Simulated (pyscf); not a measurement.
# Hydrogen abstraction: `[BH]=[NH]` + `[H]` [doublet] → `[BH]=[N]` [doublet] + `[H][H]`

Gas phase, doublet surface, charge 0. Bonds broken: N2–H4. Bonds formed: H4–H5. PySCF, gas phase, ωB97X-D3(BJ)/def2-SVP geometries.

Transition state (Å):

```xyz
5

B      0.6221     0.7641     0.3073
N      0.9526     0.5596    -0.9301
H      0.3933     0.9991     1.4482
H     -0.0706    -0.2982    -1.6294
H     -0.7575    -0.7400    -1.6905
```

One imaginary mode, 720i cm⁻¹; descent along it reached the two sides named.

```tsv
bond	change	reactant side (Å)	saddle	product side
N2–H4	breaks	0.999	1.507	2.8
H4–H5	forms	2.8	0.819	0.761
```

Electronic energies relative to the separated reactants (eV):

```csv
level,barrier,reaction energy,reverse barrier
ωB97X-D3(BJ)/def2-TZVP,1.28,+1.14,0.14
PBE/def2-TZVP,1.11,+1.28,-0.17
r²SCAN/def2-TZVP,1.06,+1.10,-0.04
B3LYP-D3(BJ)/def2-TZVP,1.06,+1.04,0.02
PBE0-D3(BJ)/def2-TZVP,1.25,+1.26,-0.01
M06-2X/def2-TZVP,1.37,+1.18,0.18
ωB97M-D3(BJ)/def2-TZVP,1.29,+1.15,0.14
HF/def2-TZVP,1.55,+0.89,0.66
```

With ωB97M-D3(BJ)/def2-TZVP energies and thermal terms (ideal gas, 1 atm, RRHO with modes under 100 cm⁻¹ raised to 100, one conformer, R ln 2 for chiral ones without a mode under 150 cm⁻¹), in eV:

```csv
T (K),ΔH‡,ΔG‡,ΔH,ΔG
298,1.19,1.42,+1.10,+1.05
600,1.17,1.66,+1.09,+1.00
900,1.14,1.90,+1.08,+0.96
1200,1.12,2.16,+1.05,+0.92
```

At PBE, r²SCAN, PBE0-D3(BJ) this geometry lies under the product side: in single points on another level's saddle the reverse barrier vanishes, and the forward threshold there is about the reaction energy. The same reactants have a lower exit, to [HB–NH₂]• (barrier +0.40 eV at ωB97M-D3(BJ)/def2-TZVP, against +1.29 eV here). HB=N• lies 0.67 eV over its isomer [B=NH]• (electronic energy, ωB97M-D3(BJ)/def2-TZVP). One saddle was located; it need not be the lowest between these sides. The angle at the transferred H is 156°. The term symbol of open-shell HB=N• was not checked; spin-orbit terms and orbital degeneracy are left out.
